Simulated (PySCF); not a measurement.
Compound: C₄H₈O₂.
Z-matrix (Å and degrees, GFN2-xTB geometry), rows numbered from 1:
```
C 
C   1  1.5217
C   2  1.5113  1  111.98
O   3  1.2009  2  126.08  1    -0.02
O   3  1.3425  2  110.51  1  -179.98
C   5  1.4210  3  116.16  2  -179.99
H   1  1.0867  2  110.30  3   -59.70
H   1  1.0867  2  110.27  3    59.49
H   1  1.0869  2  110.29  3   179.88
H   2  1.0920  1  111.01  3   120.41
H   2  1.0920  1  110.98  3  -120.35
H   6  1.0920  5  110.32  3   -60.15
H   6  1.0920  5  110.31  3    60.08
H   6  1.0868  5  106.18  3   179.99
```

Structure optimised with GFN2-xTB, isolated species.

Take the most abundant isotopes and a rigid rotor. The values belong to one conformer with, in the numbering `[CH3:1][CH2:2][C:3](=[O:4])[O:5][CH3:6]`, C1–C2–C3–O4 0°, C2–C3–O5–C6 180°.

Q: Give the principal moments of inertia and the rotational constants in MHz.

A: Ia = 52.69, Ib = 233.69, Ic = 276.96 u·Å²; 505379 MHz·u·Å²/I gives A = 9592, B = 2163, C = 1825 MHz.

Q: Classify the top.

A: A near-prolate asymmetric top: κ = (2 × 2163 − 9592 − 1825)/(9592 − 1825) = -0.91.

Q: Is it planar, by Δ = Ic − Ia − Ib?

A: Not planar: Δ = Ic − Ia − Ib = -9.41 u·Å². For a rigid frame Δ = −2 Σ m c², so Σ m c² = 4.71 u·Å² lies off the ab plane, practically all of it from hydrogen. The atom farthest from that plane is 0.89 Å away.

Q: Give the other two planar moments, Paa and Pbb, and the rms extents of the mass along the axes.

A: Paa = Σ m a² = (Ib + Ic − Ia)/2 = 228.98 and Pbb = Σ m b² = (Ia + Ic − Ib)/2 = 47.98 u·Å². With the mass M = 88.05 u, the rms extents √(P/M) along a, b and c are 1.61, 0.74, 0.23 Å.

Q: Give the coordinates in the principal-axis frame, origin at the centre of mass.

A: The sense of each axis is arbitrary; atoms in the order of the calculation.
```tsv
atom	mass (u)	a (Å)	b (Å)	c (Å)
C1	12.000	2.494	-0.069	0.000
C2	12.000	1.227	0.775	0.000
C3	12.000	-0.021	-0.077	0.000
O4	15.995	-0.057	-1.277	0.000
O5	15.995	-1.118	0.696	0.000
C6	12.000	-2.365	0.014	0.000
H7	1.008	2.522	-0.706	0.880
H8	1.008	2.520	-0.708	-0.878
H9	1.008	3.373	0.570	-0.002
H10	1.008	1.188	1.422	0.879
H11	1.008	1.188	1.421	-0.880
H12	1.008	-2.453	-0.615	-0.888
H13	1.008	-2.452	-0.615	0.888
H14	1.008	-3.131	0.785	0.000
```

Q: Where do the levels up to J = 4 lie, in K?

A: Above 0(0,0), as E/k:
J = 1: 1(0,1) 0.191, 1(1,1) 0.548, 1(1,0) 0.564
J = 2: 2(0,2) 0.574, 2(1,2) 0.914, 2(1,1) 0.963, 2(2,1) 2.033, 2(2,0) 2.033
J = 3: 3(0,3) 1.145, 3(1,3) 1.464, 3(1,2) 1.561, 3(2,2) 2.607, 3(2,1) 2.610, 3(3,1) 4.430, 3(3,0) 4.430
J = 4: 4(0,4) 1.906, 4(1,4) 2.196, 4(1,3) 2.358, 4(2,3) 3.372, 4(2,2) 3.380, 4(3,2) 5.197, 4(3,1) 5.197, 4(4,1) 7.749, 4(4,0) 7.749
Those of J = 1 are B + C, A + C and A + B.

Q: Estimate the classical rotational partition function at 25 K, 200 K and 298.15 K.

A: Point group Cs, symmetry number σ = 1; q = (√π/σ)·√((kT/h)³/(ABC)), k/h = 20836.6 MHz/K: 3430 at 25 K, 77500 at 200 K, 141000 at 298.15 K.

Not checked by GFN2-xTB frequencies. No vibrational averaging or centrifugal distortion is included, and the geometry carries the error of its method.

These are computed values.

Time and hardware: the B3LYP/pcJ-1 indirect spin-spin coupling run behind this (14 atoms in its input) needed 26 s on one thread (processor not recorded).
